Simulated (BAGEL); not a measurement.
# HF/3-21G (density fitting with qzvpp-jkfit) run of BSiH6O− (SMILES [BH3-]O[SiH3])

What is the vertical ionisation energy of BSiH6O− at HF/3-21G (density fitting with qzvpp-jkfit)? 

The results are computed with BAGEL 1.2.2.

3 further runs of the same task are left out: 2 that didn't finish, 1 set aside as unsound or not needed. Runs told in other sessions of the task aren't counted.

## Step 1: The molecule

BSiH6O− has 9 atoms, charge -1, and is taken as a singlet. SMILES: `[BH3-]O[SiH3]`. The shape is that of a GFN2-xTB optimisation.

Bond lengths: B1–O2 1.502 Å, O2–Si3 1.554 Å, B1–H4 1.219 Å, B1–H5 1.216 Å, B1–H6 1.219 Å, Si3–H7 1.484 Å, Si3–H8 1.488 Å, Si3–H9 1.489 Å. Some angles: B1–O2–Si3 141.2°, O2–B1–H4 109.2°, O2–B1–H5 107.3°, O2–B1–H6 109.2°, O2–Si3–H7 106.0°, O2–Si3–H8 116.7°, O2–Si3–H9 116.6°, H4–B1–H5 110.5°, H4–B1–H6 110.0°, H5–B1–H6 110.5°.

## Step 2: A single-point energy at HF/3-21G (density fitting with qzvpp-jkfit)

calc.json reads:

```json
{ "bagel" : [

{
  "title" : "molecule",
  "basis" : "3-21g",
  "df_basis" : "qzvpp-jkfit",
  "angstrom" : true,
  "geometry" : [
    { "atom" : "B", "xyz" : [      -0.667570,       1.032230,      -0.868430 ] },
    { "atom" : "O", "xyz" : [       0.417070,       0.150870,      -0.319530 ] },
    { "atom" : "Si", "xyz" : [       0.662910,      -0.934770,       0.764320 ] },
    { "atom" : "H", "xyz" : [      -1.572440,       0.335800,      -1.295160 ] },
    { "atom" : "H", "xyz" : [      -0.178010,       1.691880,      -1.764450 ] },
    { "atom" : "H", "xyz" : [      -1.082030,       1.757900,       0.019310 ] },
    { "atom" : "H", "xyz" : [       2.090500,      -1.320000,       0.639400 ] },
    { "atom" : "H", "xyz" : [      -0.126890,      -2.190450,       0.644590 ] },
    { "atom" : "H", "xyz" : [       0.456470,      -0.523470,       2.179950 ] }
  ]
},

{ "title" : "hf", "charge" : -1 },

{ "title" : "print", "file" : "orbitals.molden", "orbitals" : true }

]}
```

Command:

```console
BAGEL_NUM_THREADS=1 BAGEL calc.json > calc.out
```

Standard output:

```text
* using 1 threads per process

  ===============================================================
  ===============================================================

  *** Geometry ***

  { "atom" : "B", "xyz" : [     -1.261524,      1.950632,     -1.641095 ] },
  { "atom" : "O", "xyz" : [      0.788148,      0.285103,     -0.603824 ] },
  { "atom" : "Si", "xyz" : [      1.252718,     -1.766459,      1.444355 ] },
  { "atom" : "H", "xyz" : [     -2.971481,      0.634570,     -2.447498 ] },
  { "atom" : "H", "xyz" : [     -0.336390,      3.197190,     -3.334327 ] },
  { "atom" : "H", "xyz" : [     -2.044740,      3.321950,      0.036491 ] },
  { "atom" : "H", "xyz" : [      3.950472,     -2.494438,      1.208291 ] },
  { "atom" : "H", "xyz" : [     -0.239787,     -4.139351,      1.218099 ] },
  { "atom" : "H", "xyz" : [      0.862603,     -0.989215,      4.119508 ] },

  Number of auxiliary basis functions:      388

  Since a DF basis is specified, we compute 2- and 3-index integrals:
    o Being stored without compression. Storage requirement is 0.006 GB

  Number of basis functions:       43
  Number of electrons      :       33

    * METHOD: MOLECULE                             0.26

  *** RHF ***

  === Nuclear Repulsion ===
   108.5475843235

      * DIIS with orbital gradients will be used.

  === RHF iteration (3-21g) ===
      0       -389.76217991          0.02938417           0.04
      1       -389.84298903          0.02093687           0.03
      2       -389.89965366          0.00176614           0.03
      3       -389.90039738          0.00026828           0.04
      4       -389.90041681          0.00005141           0.03
      5       -389.90041776          0.00000988           0.03
      6       -389.90041781          0.00000233           0.02
      7       -389.90041781          0.00000056           0.02
      8       -389.90041781          0.00000024           0.02
      9       -389.90041781          0.00000004           0.02
     10       -389.90041781          0.00000001           0.02
     11       -389.90041781          0.00000000           0.02
    * SCF iteration converged.

    * Permanent dipole moment:
           (   -0.988013,     1.628267,    -1.392666) a.u.

    * METHOD: HF                                   0.53

    * METHOD: PRINT                                0.00

  ===============================================================
```

It took 1.1 s on 1 thread of Intel Xeon Platinum 8259CL at 2.50GHz (Skylake/Cascade Lake), shared host; peak memory 0.081 GiB.

## Step 3: Doublet neutral BSiH6O

hf.json reads:

```json
{ "bagel" : [

{
  "title" : "molecule",
  "basis" : "3-21g",
  "df_basis" : "qzvpp-jkfit",
  "angstrom" : true,
  "geometry" : [
    { "atom" : "B", "xyz" : [   -0.667570,    1.032230,   -0.868430 ] },
    { "atom" : "O", "xyz" : [    0.417070,    0.150870,   -0.319530 ] },
    { "atom" : "Si", "xyz" : [    0.662910,   -0.934770,    0.764320 ] },
    { "atom" : "H", "xyz" : [   -1.572440,    0.335800,   -1.295160 ] },
    { "atom" : "H", "xyz" : [   -0.178010,    1.691880,   -1.764450 ] },
    { "atom" : "H", "xyz" : [   -1.082030,    1.757900,    0.019310 ] },
    { "atom" : "H", "xyz" : [    2.090500,   -1.320000,    0.639400 ] },
    { "atom" : "H", "xyz" : [   -0.126890,   -2.190450,    0.644590 ] },
    { "atom" : "H", "xyz" : [    0.456470,   -0.523470,    2.179950 ] }
  ]
},
{ "title" : "uhf", "charge" : 0, "nopen" : 1 },
{ "title" : "print", "file" : "orbitals.molden", "orbitals" : true }

]}
```

Command:

```console
BAGEL_NUM_THREADS=1 BAGEL hf.json > hf.out
```

Standard output:

```text
* using 1 threads per process

  ===============================================================
  ===============================================================

  *** Geometry ***

  { "atom" : "B", "xyz" : [     -1.261524,      1.950632,     -1.641095 ] },
  { "atom" : "O", "xyz" : [      0.788148,      0.285103,     -0.603824 ] },
  { "atom" : "Si", "xyz" : [      1.252718,     -1.766459,      1.444355 ] },
  { "atom" : "H", "xyz" : [     -2.971481,      0.634570,     -2.447498 ] },
  { "atom" : "H", "xyz" : [     -0.336390,      3.197190,     -3.334327 ] },
  { "atom" : "H", "xyz" : [     -2.044740,      3.321950,      0.036491 ] },
  { "atom" : "H", "xyz" : [      3.950472,     -2.494438,      1.208291 ] },
  { "atom" : "H", "xyz" : [     -0.239787,     -4.139351,      1.218099 ] },
  { "atom" : "H", "xyz" : [      0.862603,     -0.989215,      4.119508 ] },

  Number of auxiliary basis functions:      388

  Since a DF basis is specified, we compute 2- and 3-index integrals:
    o Being stored without compression. Storage requirement is 0.006 GB

  Number of basis functions:       43
  Number of electrons      :       33

    * METHOD: MOLECULE                             0.14

  *** Open-shell HF ***

  === Nuclear Repulsion ===
   108.5475843235

      * DIIS with orbital gradients will be used.

  === UHF iteration (3-21g) ===
      0       -389.64102867          0.05126501           0.04
      1       -389.71900489          0.03922878           0.05
      2       -389.74616135          0.02931409           0.04
      3       -389.77311570          0.00271453           0.05
      4       -389.77524139          0.00168001           0.05
      5       -389.77631962          0.00145926           0.05
      6       -389.77725531          0.00135061           0.05
      7       -389.77936385          0.00095124           0.04
      8       -389.78067302          0.00100162           0.04
      9       -389.78014347          0.00120754           0.05
     10       -389.78089578          0.00007051           0.05
     11       -389.78092246          0.00009100           0.08
     12       -389.78093125          0.00001896           0.05
     13       -389.78093218          0.00000854           0.05
     14       -389.78093227          0.00000561           0.05
     15       -389.78093230          0.00000115           0.05
     16       -389.78093230          0.00000032           0.04
     17       -389.78093230          0.00000019           0.04
     18       -389.78093230          0.00000014           0.04
     19       -389.78093230          0.00000011           0.04
     20       -389.78093230          0.00000010           0.04
     21       -389.78093230          0.00000009           0.04
     22       -389.78093230          0.00000009           0.04
     23       -389.78093230          0.00000008           0.04
     24       -389.78093230          0.00000004           0.04
     25       -389.78093230          0.00000002           0.04
     26       -389.78093230          0.00000001           0.04
     27       -389.78093230          0.00000000           0.04
    * SCF iteration converged.

    * S^2 (UHF) is 0.7724

    * Permanent dipole moment:
           (   -0.383569,     1.016823,    -0.961849) a.u.

    * METHOD: UHF                                  1.36

    * METHOD: PRINT                                0.00

  ===============================================================
```

Wall time 1.8 s (1 thread of Intel Xeon Platinum 8259CL at 2.50GHz (Skylake/Cascade Lake), shared host); peak memory 0.081 GiB.

## Step 4: Results

Level: HF/3-21G (density fitting with qzvpp-jkfit).

```
                                                              quantity          value
                                         singlet BSiH6O−: total energy  -389.90042 Eh
                                          singlet BSiH6O−: HOMO energy       -4.59 eV
                                          singlet BSiH6O−: LUMO energy        9.32 eV
singlet BSiH6O−: HOMO–LUMO gap (to an unbound level, set by the basis)       13.91 eV
                                  doublet neutral BSiH6O: total energy  -389.78093 Eh
                                 doublet neutral BSiH6O: dipole moment         3.69 D
                                          doublet neutral BSiH6O: ⟨S²⟩          0.772
                   vertical detachment energy (to the doublet neutral)       3.251 eV
```

Removing an electron at fixed nuclei costs 3.25 eV (75 kcal/mol). The negative HOMO energy of the first species, 4.59 eV, lies 1.34 eV above that difference.
